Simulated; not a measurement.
Results of rVV10 (plane waves, PAW) for rock-salt ErN.

Numerical settings: plane-wave cutoff 500 eV, spin-polarised with parallel moments, scalar-relativistic PAW data made under PBE.

Computed at the level's own relaxed cell.

Q: Give the computed volume per atom and lattice parameter a.

A: 
- volume per atom = 14.52 Å³/atom
- lattice parameter a = 4.880 Å

Note: the magnetic order was assumed, not searched for or taken from measurement; the 4f shell is treated without U or exact exchange, so its levels and filling can be wrong.

Spin–orbit coupling is not included.

Static lattice: no zero-point or thermal effects.
